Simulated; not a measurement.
## Strength of the C–H bond: C3H6N → C3H5N + H

Species: C3H6N `C=C[N]C`, doublet; C3H5N `C=C=NC`, singlet; H atom, doublet. 

Shapes, held fixed at every level: PBE0-D4/def2-TZVP. Flexible molecules stand in one conformer, not always the lowest. Programs: an electronic-structure code. The zero-point and thermal change to 298 K, harmonic and unscaled (PBE0-D4/def2-TZVP), is -21.1 kJ/mol.

```tsv
level	kind	ΔH(298 K) (kJ/mol)	core time (sum over the molecules)
PBE-D4/def2-TZVPP	GGA	+196.0	15 s
r2SCAN-D4/def2-TZVPP	meta-GGA	+217.4	26 s
B3LYP-D4/def2-TZVPP	global hybrid	+210.2	20 s
PBE0-D4/def2-TZVPP	global hybrid	+210.5	17 s
r2SCAN0-D4/def2-TZVPP	global hybrid	+230.0	27 s
wB97X-V/def2-TZVPP	range-separated hybrid	+212.1	42 s
B2PLYP/def2-TZVPP	double hybrid	+197.3	24 s
```

B2PLYP/def2-TZVPP gives ΔH(298 K) = +197.3 kJ/mol; the levels span +196.0 to +230.0. A fragment pairs its electrons up again, so this isn't a typical strength of such a bond. The median of the levels is +210.5. No measured value is set beside it here. Spin contamination: C3H6N (⟨S²⟩ up to 0.96). Open shells run unrestricted unless RO is named. Core time is wall time times threads, on shared x86 and Arm servers, and rough.

Run times: 23 timed runs behind this (inputs of 9 to 11 atoms) took 1.9 to 90 s of wall time each (median 3.5 s), on 2 to 4 threads of various Arm Neoverse and Intel Xeon processors. The hosts were shared, and the program was a development build.
